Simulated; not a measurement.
in.yaml

```yaml
crystal:
  periodic: [false, false, false]
  atoms:
    - {symbol: C, position_ang: [0.084376, 0.005225, 1.833498]}
    - {symbol: Al, position_ang: [-0.080498, 0.013599, -0.090809]}
    - {symbol: F, position_ang: [-0.003878, -0.018825, -1.742689]}
basis:
  gaussian: {orbitals: "6-31G*"}
magnetization: {spin_polarized: false}
hamiltonian: {xc: {name: PBE0}, pseudopotentials: {relativity: scalar}}
correlation: {method: fic_mrcisd_q, electrons: outside_noble_gas}
output: {forces: true}
```

```sh
$ dft run in.yaml --threads 1 --pin off --events-out ev --progress --plain --max-ram 2393MiB
```

Problem. What does the program do with this input?

Solution. Refused. The input was made wrong on purpose (method needs an active space), so the run isn't a sound calculation of what was asked.
```
Error: this correlation method needs an active space: name one as the reference
```

Time and hardware: the CCSD(T)/6-31G* run behind this (3 atoms in its input) lasted 0.03 s of wall time on one thread of Arm Neoverse V2. The host was shared, so the time is rough. The program was a development build.
